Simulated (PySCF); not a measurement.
Geometries of 3 isomers of C5H6O, from PBE0-D3(BJ)/def2-TZVP geometry optimisation, gas phase in PySCF. One conformer each, no zero-point energy, no frequencies.

Problem. Which is lowest in electronic energy at this level?
A.
```xyz
12
angstrom
C     -2.387    0.521    0.200
C     -1.246    0.162    0.777
C      0.016    0.068   -0.002
O      0.057    0.310   -1.190
C      1.223   -0.342    0.761
C      2.405   -0.461    0.168
H     -3.314    0.594    0.755
H     -2.403    0.748   -0.861
H     -1.204   -0.073    1.836
H      1.106   -0.541    1.822
H      3.292   -0.760    0.712
H      2.496   -0.256   -0.894
```
B.
```xyz
12
angstrom
C     -1.718   -0.097    0.370
C     -0.278    0.073    0.038
C      0.713   -0.955   -0.083
C      1.873   -0.334   -0.397
O      1.688    1.000   -0.481
C      0.380    1.231   -0.215
H     -2.233    0.864    0.390
H     -2.222   -0.733   -0.362
H     -1.846   -0.565    1.350
H      0.569   -2.016    0.048
H      2.873   -0.687   -0.585
H      0.064    2.261   -0.242
```
C.
```xyz
12
angstrom
C      2.047   -1.016   -0.041
C      1.263   -0.030    0.267
C      0.460    0.956    0.568
C     -0.989    0.971    0.248
C     -1.571   -0.223   -0.455
O     -1.659    1.928    0.556
H      2.207   -1.844    0.643
H      2.570   -1.038   -0.991
H      0.832    1.837    1.083
H     -2.632   -0.056   -0.626
H     -1.427   -1.124    0.146
H     -1.061   -0.390   -1.407
```

Solution. B. That is 3-methylfuran, `CC1=COC=C1`, 21.6 kcal/mol below the next.

```tsv
SMILES	atoms numbered as above	E (Eh)	relative (kcal/mol)	relative (kJ/mol)	dipole (D)
Cc1ccoc1	[CH3:1][c:2]1[cH:3][cH:4][o:5][cH:6]1	-269.13635	0.0	0.0	0.90
C=CC(=O)C=C	[CH2:1]=[CH:2][C:3](=[O:4])[CH:5]=[CH2:6]	-269.10198	21.6	90.3	2.49
C=C=CC(C)=O	[CH2:1]=[C:2]=[CH:3][C:4]([CH3:5])=[O:6]	-269.09561	25.6	107.0	3.62
```

As drawn, the lowest has an aromatic ring, which the highest lacks; the highest has a C=O bond, cumulated double bonds and a C=C bond outside aromatic rings, which the lowest lacks.

Cost: 3 timed runs behind this (PBE0-D3(BJ)/def2-TZVP geometry optimisation; inputs of 12 atoms) took 2.5 to 8.7 min of wall time each, on 1 to 2 threads of Arm Neoverse V2 or Intel Xeon at 2.5 GHz. The hosts were shared with other jobs.
